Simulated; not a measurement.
**C3HFO: structure from calculated spectroscopic constants**

These gas-phase data were calculated for one isomer of C3HFO at BLYP-D3(BJ)/def2-SVP (harmonic, unscaled wavenumbers; equilibrium rotational constants with average atomic masses):

| Quantity | Value |
| --- | --- |
| rotational constants | 23.95, 2.583, 2.332 GHz |
| all wavenumbers above 1500 cm⁻¹ | 3082, 2201, 1744 |

Candidates:

(1) `O=C=C=CF`, a singlet
(2) `C#CC(=O)F`, a singlet
(3) `O=C1C=C1F`, a singlet

**Question.** Which structure fits?

**Answer.** Candidate (1). No mode falls between 3300 and 3560 cm⁻¹, where the ≡C–H stretch of (2) would stand. The band at 2201 cm⁻¹ lies where the C=C=X stretch is expected; (3) has no mode between 1950 and 2350 cm⁻¹.

The same quantities for all candidates:

```tsv
	rotational constants (GHz)	wavenumbers above 1500 cm⁻¹	E above the lowest, BLYP-D3(BJ)/def2-SVP (kcal/mol)
(1)	23.95, 2.583, 2.332	3082, 2201, 1744	0.8
(2)	11.46, 4.082, 3.01	3388, 2150, 1818	0.0
(3)	15.46, 3.711, 2.992	3137, 1932, 1651	20.3
```

Harmonic stretches to hydrogen usually lie a few per cent above observed fundamentals. Programs: an electronic-structure code.

Timing: 6 timed runs behind this (inputs of 6 atoms) took 2.8 to 11 s of wall time each (median 7.5 s), on 2 threads of Intel Xeon 6975P-C (Granite Rapids). Launch command: `dft run input.yaml --threads 2 --pin off --max-ram 4350MiB --events-out events.jsonl --progress --plain --runs-dir runs`. The hosts were shared, and the program was a development build.
